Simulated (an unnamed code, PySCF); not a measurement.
Breaking the O2–H6 bond in CH4O (SMILES CO) (multiplicity 1 held, fragments rigid). Energies count from the point at 0.962 Å.
Geometry at that point (charge 0, multiplicity 1):
| atom | x (Å) | y (Å) | z (Å) |
|---|---|---|---|
| C | -0.6298 | 0.1547 | 0.1504 |
| O | 0.6788 | -0.2477 | -0.2292 |
| H | -0.7986 | 0.0500 | 1.2280 |
| H | -1.3246 | -0.5022 | -0.3709 |
| H | -0.8462 | 1.1881 | -0.1429 |
| H | 1.3172 | 0.3169 | 0.2173 |

U- levels take the lowest unrestricted solution at each point, which mixes spins at long bonds. Active spaces are followed from a long bond inwards. Curves can end on different states.

Correlated levels freeze the cores. Rows in 6-31G* carry no dispersion term and start afresh at each structure (6-31G* with six Cartesian d functions).

Codes used: unnamed code (Gaussian basis) for Hartree–Fock, density functionals and correlated methods; PySCF for 6-31G* rows. Each number belongs to the level named beside it.

Task: Give the energy at R = 3.079 Å at the level U-MP2/cc-pVTZ.

Result: 115.6 kcal/mol

Task: Estimate the energy at R = 3.079 Å that R-B3LYP/6-31G* returns for this input.

Result: 150.8 kcal/mol

Task: Estimate the energy at R = 3.079 Å that CASSCF(4,3)/cc-pVTZ returns for this input.

Result: 94.7 kcal/mol

Doubts at one or more of the structures used: a restricted determinant that unrestricted orbitals would lower (R-B3LYP/6-31G*); a spin-contaminated determinant (U-MP2/cc-pVTZ); active orbitals that take no part (CASSCF(4,3)/cc-pVTZ).

The unnamed code is a first-principles code.
